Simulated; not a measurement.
Input file for the program: R-wB97X-V/def2-TZVPPD on SiH4 (SMILES [SiH4]) with ghost functions, monomers drawn apart or pushed together. Files ending in .json are basis or fitting sets from the Basis Set Exchange.

Input:
```yaml
crystal:
  periodic: [false, false, false]
  atoms:
    - {symbol: Si, position_ang: [0.01589091, -0.30158585, 0.19159902]}
    - {symbol: H, position_ang: [-1.17819869, -0.19754552, 1.05935938]}
    - {symbol: H, position_ang: [-0.36600159, -0.03244797, -1.21292597]}
    - {symbol: H, position_ang: [0.57665934, -1.66818226, 0.29681122]}
    - {symbol: H, position_ang: [1.03143585, 0.68019181, 0.63077815]}
basis:
  gaussian:
    orbitals: def2-TZVPPD.json
    ghost_atoms:
      - {symbol: C, position_ang: [0.83148131, -0.79643881, 3.72031515]}
      - {symbol: Si, position_ang: [-0.38532070, 0.61034371, 3.96892513]}
      - {symbol: H, position_ang: [0.64925717, -1.31949352, 2.78040649]}
      - {symbol: H, position_ang: [0.74583223, -1.52526586, 4.52845525]}
      - {symbol: H, position_ang: [1.85783492, -0.42556275, 3.70732006]}
      - {symbol: H, position_ang: [-0.21633429, 1.64622008, 2.92240505]}
      - {symbol: H, position_ang: [-0.17011647, 1.24668734, 5.29178331]}
      - {symbol: H, position_ang: [-1.78047413, 0.11092859, 3.91209944]}
hamiltonian:
  xc: {name: wB97X-V}
scf: {lower_state_search: off}
```

It printed:

```
WARN dft: RAYON_NUM_THREADS=2 ignored (pool sized by the plan → 2); use --threads N
Functional definition: wB97X-V
these checks for a lower state are left out or cut short: stability, starts, cluster_reference, orbital_swaps, neighbouring_geometries, increment
integrals: 0.36 GiB planned
1321 factors; their error is unknown
integrals: 0.40 GiB planned
436 factors; integrals over basis functions are off by at most 3.8e-5 eV
mean field: 2.49 GiB planned
mean field evaluation 1: about -7941.2010 eV, gradient 5.9e0 eV
mean field evaluation 2: about -7941.3633 eV, gradient 1.4e0 eV
mean field evaluation 4: about -7941.3803 eV, gradient 2.7e-1 eV
mean field evaluation 8: about -7941.3851 eV, gradient 4.2e-3 eV
mean field -7941.38512298 eV, -291.8405204054 hartree, gradient 3.7e-6 eV, S^2 0.000000; 0 other end points of the search recorded, 0 dependent functions left out
reference -7941.38512102 eV, -291.8405203331 hartree; 9, 9 occupied and 294, 294 virtual orbitals, 1321 factors
Total energy: -7941.38512102 eV, -291.8405203331 hartree
Checks for a lower state left out: stability, starts, cluster_reference, orbital_swaps, neighbouring_geometries, increment
```

Self-consistency was reached.

Cost: roughly 7 core-seconds.
